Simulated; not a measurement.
# Antifluorite Na2Se: bulk modulus B0 by level of theory

No measured value is used here.

```json
[
 {"level (code)": "LDA", "value (GPa)": "28.8", "cell (Å³/atom)": "24.44"},
 {"level (code)": "PBE", "value (GPa)": "23.9", "cell (Å³/atom)": "26.77"},
 {"level (code)": "PBEsol", "value (GPa)": "25.2", "cell (Å³/atom)": "25.88"},
 {"level (code)": "r²SCAN", "value (GPa)": "26.3", "cell (Å³/atom)": "26.00"}
]
```

LDA, PBE, PBEsol, r²SCAN: the bulk modulus is −V dP/dV from two relaxed cells at ±2 % in volume. Each level is taken at its own relaxed cell. Cutoffs differ between the levels. The program's density-functional and Hartree–Fock values are scalar-relativistic unless marked +SOC, with PAW data made under PBE.

The program is a quantum-chemistry and plane-wave code.
